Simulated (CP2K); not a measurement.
**BNH6 (SMILES [BH3-][NH3+]): r2SCAN/TZV2P-MOLOPT-SCAN-GTH (core potential)**

What is the energy change on altering one bond length of BNH6 at r2SCAN/TZV2P-MOLOPT-SCAN-GTH (core potential)? 

Program for the calculation: CP2K 2026.2.

### 1 Starting point

The species is BNH6 (8 atoms), meant as a singlet with charge 0. As SMILES, `[BH3-][NH3+]`. Geometry: relaxed at PBE0-D4/def2-TZVP.

Bond lengths: B1–N2 1.639 Å, B1–H3 1.212 Å, B1–H4 1.212 Å, B1–H5 1.212 Å, N2–H6 1.015 Å, N2–H7 1.015 Å, N2–H8 1.015 Å. Some angles: B1–N2–H6 110.9°, B1–N2–H7 110.9°, B1–N2–H8 110.9°, N2–B1–H3 105.3°, N2–B1–H4 105.3°, N2–B1–H5 105.3°, H6–N2–H7 108.0°, H6–N2–H8 108.0°, H7–N2–H8 108.0°, H3–B1–H4 113.3°.

### 2 A single-point energy at r2SCAN/TZV2P-MOLOPT-SCAN-GTH (core potential)

Contents of run.inp:

```
&GLOBAL
  PROJECT_NAME run
  RUN_TYPE ENERGY
  PRINT_LEVEL MEDIUM
&END GLOBAL

&FORCE_EVAL
  METHOD QS
  &DFT
    BASIS_SET_FILE_NAME BASIS_MOLOPT_UZH
    POTENTIAL_FILE_NAME POTENTIAL_UZH
    CHARGE 0
    MULTIPLICITY 1
    &QS
      METHOD GPW
      EPS_DEFAULT 1.0E-10
    &END QS
    &MGRID
      CUTOFF 550
      REL_CUTOFF 50
      NGRIDS 4
    &END MGRID
    &POISSON
      PERIODIC NONE
      POISSON_SOLVER MULTIPOLE
    &END POISSON
    &SCF
      SCF_GUESS ATOMIC
      EPS_SCF 1.0E-06
      MAX_SCF 50
      &OT ON
        MINIMIZER CG
        PRECONDITIONER FULL_SINGLE_INVERSE
      &END OT
      &OUTER_SCF
        EPS_SCF 1.0E-06
        MAX_SCF 10
      &END OUTER_SCF
    &END SCF
    &XC
      &XC_FUNCTIONAL
        &MGGA_X_R2SCAN
        &END MGGA_X_R2SCAN
        &MGGA_C_R2SCAN
        &END MGGA_C_R2SCAN
      &END XC_FUNCTIONAL
    &END XC
    &PRINT
      &MOMENTS
        PERIODIC F
        REFERENCE COM
        MAX_MOMENT 1
      &END MOMENTS
      &MO_CUBES
        NLUMO 5
        NHOMO -1
        WRITE_CUBE F
      &END MO_CUBES
      &HIRSHFELD OFF
      &END HIRSHFELD
    &END PRINT
  &END DFT
  &SUBSYS
    &CELL
      ABC [angstrom] 9.5 9.1 9.9
      PERIODIC NONE
    &END CELL
    &COORD
      UNIT bohr
      B     -0.3615046     0.4739433    -1.4652936
      N      0.3902284    -0.4820691     1.3827126
      H     -0.1477766    -1.3764765    -2.7986844
      H     -2.5182490     1.2277551    -1.2986198
      H      1.1421505     2.1289655    -1.9622916
      H      0.2660734     0.9580911     2.6431599
      H      2.1856572    -1.1551896     1.4273101
      H     -0.7823466    -1.8831121     1.9662600
    &END COORD
    &TOPOLOGY
      &CENTER_COORDINATES
      &END CENTER_COORDINATES
    &END TOPOLOGY
    &KIND B
      BASIS_SET TZV2P-MOLOPT-SCAN-GTH-q3
      POTENTIAL GTH-SCAN-q3
    &END KIND
    &KIND N
      BASIS_SET TZV2P-MOLOPT-SCAN-GTH-q5
      POTENTIAL GTH-SCAN-q5
    &END KIND
    &KIND H
      BASIS_SET TZV2P-MOLOPT-SCAN-GTH-q1
      POTENTIAL GTH-SCAN-q1
    &END KIND
  &END SUBSYS
&END FORCE_EVAL
```

Run with:

```sh
OMP_NUM_THREADS=1 cp2k.psmp -i run.inp -o run.out
```

Output, cut to the lines that bear on the results:

```text
CP2K| version string:                                       CP2K version 2026.2
[...]
 GLOBAL| Method name                                                        CP2K
[...]
 GLOBAL| Run type                                                         ENERGY
[...]
 DFT| Spin restricted Kohn-Sham (RKS) calculation                            RKS
 DFT| Multiplicity                                                             1
[...]
 DFT| Charge                                                                   0
[...]
 FUNCTIONAL| MGGA_X_R2SCAN:
[...]
 FUNCTIONAL| MGGA_C_R2SCAN:
[...]
 QS| Method:                                                                 GPW
[...]
 QS| Density cutoff [a.u.]:                                                275.0
[...]
 QS| Relative density cutoff [a.u.]:                                        25.0
[...]
                             - Atoms:                                          8
[...]
                             - Spherical basis functions:                    142
[...]
 Number of electrons:                                                         14
[...]
     1 OT CG       0.80E-01    2.7     0.14927785       -13.8403928700 -1.38E+01
[...]
     2 OT CG       0.90E-01    3.0     0.00000081       -16.3382947739 -8.21E-11
  *** SCF run converged in     2 steps ***
[...]
  Overlap energy of the core charge distribution:               0.00000241842013
  Self energy of the core charge distribution:                -39.38414075852559
  Core Hamiltonian energy:                                     12.41569437612968
  Hartree energy:                                              16.40338780971191
  Exchange-correlation energy:                                 -5.77323861960248
  Total energy:                                               -16.33829477386635
[...]
                     Mulliken Population Analysis
 #  Atom  Element  Kind  Atomic population                           Net charge
       1     B        1          3.486296                             -0.486296
       2     N        2          4.575917                              0.424083
       3     H        3          1.037088                             -0.037088
       4     H        3          1.037217                             -0.037217
       5     H        3          1.037262                             -0.037262
       6     H        3          0.941881                              0.058119
       7     H        3          0.942172                              0.057828
       8     H        3          0.942166                              0.057834
 # Total charge                             14.000000                 -0.000000
[...]
  Dipole moment [Debye]
    X=  0.1298092E+01 Y= -0.1654110E+01 Z=  0.4912264E+01  Total=      5.3433563
[...]
 HOMO - LUMO gap [eV] :    7.141320
 ENERGY| Total FORCE_EVAL ( QS ) energy [hartree]            -16.338294773866352
[...]
```

Wall time 4.2 min (1 thread of Arm Neoverse V1, shared host); peak memory 1.1 GiB.

### 3 The distorted shape, same level

Contents of run.inp:

```
&FORCE_EVAL
    METHOD Quickstep
    &DFT
        BASIS_SET_FILE_NAME BASIS_MOLOPT_UZH
        POTENTIAL_FILE_NAME POTENTIAL_UZH
        CHARGE 0
        MULTIPLICITY 1
        &QS
            METHOD GPW
            EPS_DEFAULT 1.0E-10
        &END QS
        &MGRID
            CUTOFF 550
            REL_CUTOFF 50
            NGRIDS 4
        &END MGRID
        &POISSON
            PERIODIC NONE
            POISSON_SOLVER MULTIPOLE
        &END POISSON
        &SCF
            SCF_GUESS ATOMIC
            EPS_SCF 1.0E-06
            MAX_SCF 80
            ADDED_MOS 5
            &DIAGONALIZATION
                ALGORITHM STANDARD
            &END DIAGONALIZATION
            &MIXING
                METHOD DIRECT_P_MIXING
                ALPHA 0.4
            &END MIXING
        &END SCF
        &XC
            &XC_FUNCTIONAL
                &MGGA_X_R2SCAN
                &END MGGA_X_R2SCAN
                &MGGA_C_R2SCAN
                &END MGGA_C_R2SCAN
            &END XC_FUNCTIONAL
        &END XC
        &PRINT
            &MOMENTS
                PERIODIC F
                REFERENCE COM
                MAX_MOMENT 1
            &END MOMENTS
            &MO ON
                ENERGIES T
                OCCUPATION_NUMBERS T
                NDIGITS 6
                &EACH
                    QS_SCF 0
                &END EACH
                ADD_LAST NUMERIC
            &END MO
            &HIRSHFELD OFF
            &END HIRSHFELD
        &END PRINT
    &END DFT
    &SUBSYS
        &CELL
            ABC [angstrom] 9.5 9.3 10.2
            PERIODIC NONE
        &END CELL
        &COORD
            UNIT bohr
            B     -0.4683611     1.3990909    -0.7986436
            N      0.2833720     0.4430784     2.0493626
            H     -0.1477766    -1.3764765    -2.7986844
            H     -2.6251055     2.1529026    -0.6319698
            H      1.0352940     3.0541130    -1.2956416
            H      0.1592170     1.8832387     3.3098100
            H      2.0788008    -0.2300420     2.0939602
            H     -0.8892031    -0.9579645     2.6329101
        &END COORD
        &TOPOLOGY
            &CENTER_COORDINATES
            &END CENTER_COORDINATES
        &END TOPOLOGY
        &KIND B
            BASIS_SET TZV2P-MOLOPT-SCAN-GTH-q3
            POTENTIAL GTH-SCAN-q3
        &END KIND
        &KIND N
            BASIS_SET TZV2P-MOLOPT-SCAN-GTH-q5
            POTENTIAL GTH-SCAN-q5
        &END KIND
        &KIND H
            BASIS_SET TZV2P-MOLOPT-SCAN-GTH-q1
            POTENTIAL GTH-SCAN-q1
        &END KIND
    &END SUBSYS
&END FORCE_EVAL
&GLOBAL
    PROJECT_NAME run
    RUN_TYPE ENERGY
    PRINT_LEVEL MEDIUM
&END GLOBAL
```

Run with:

```sh
OMP_NUM_THREADS=1 cp2k.psmp -i run.inp -o run.out
```

Output, cut to the lines that bear on the results:

```text
CP2K| version string:                                       CP2K version 2026.2
[...]
 GLOBAL| Method name                                                        CP2K
[...]
 GLOBAL| Run type                                                         ENERGY
[...]
 DFT| Spin restricted Kohn-Sham (RKS) calculation                            RKS
 DFT| Multiplicity                                                             1
[...]
 DFT| Charge                                                                   0
[...]
 FUNCTIONAL| MGGA_X_R2SCAN:
[...]
 FUNCTIONAL| MGGA_C_R2SCAN:
[...]
 QS| Method:                                                                 GPW
[...]
 QS| Density cutoff [a.u.]:                                                275.0
[...]
 QS| Relative density cutoff [a.u.]:                                        25.0
[...]
                             - Atoms:                                          8
[...]
                             - Spherical basis functions:                    142
[...]
 Number of electrons:                                                         14
[...]
     1 P_Mix/Diag. 0.40E+00    2.6     1.05416423       -15.8408535395 -1.58E+01
[...]
    13 DIIS/Diag.  0.13E-05    3.1     0.00000091       -16.2776515556 -1.79E-11
  *** SCF run converged in    13 steps ***
[...]
  Overlap energy of the core charge distribution:               0.00000170916960
  Self energy of the core charge distribution:                -39.38414075852559
  Core Hamiltonian energy:                                     12.16105901452723
  Hartree energy:                                              16.60614896357732
  Exchange-correlation energy:                                 -5.66072048432930
  Total energy:                                               -16.27765155558073
[...]
  Dipole moment [Debye]
    X=  0.1182260E+01 Y= -0.5217225E+00 Z=  0.5818950E+01  Total=      5.9607144
 ENERGY| Total FORCE_EVAL ( QS ) energy [hartree]            -16.277651555580732
[...]
```

Wall time 43 s (1 thread of Arm Neoverse V1, shared host); peak memory 1.1 GiB.

### 4 Summary of results

Level: r2SCAN/TZV2P-MOLOPT-SCAN-GTH (core potential).

```
                                                         quantity         value
                                        first shape: total energy  -16.33829 Eh
                                       first shape: dipole moment        5.34 D
                                         first shape: HOMO energy      -6.71 eV
                                         first shape: LUMO energy       0.43 eV
                                       first shape: HOMO–LUMO gap       7.14 eV
                                    distorted shape: total energy  -16.27765 Eh
                                   distorted shape: dipole moment        5.96 D
                                     distorted shape: HOMO energy      -5.58 eV
                                     distorted shape: LUMO energy       0.20 eV
                                   distorted shape: HOMO–LUMO gap       5.78 eV
energy change with the B1–H3 bond stretched from 1.212 to 1.818 Å      1.650 eV
```

In words: With the B1–H3 bond stretched from 1.212 to 1.818 Å the energy rises by 1.65 eV (38 kcal/mol). The first shape isn't relaxed at this level, so the change isn't measured from a minimum.
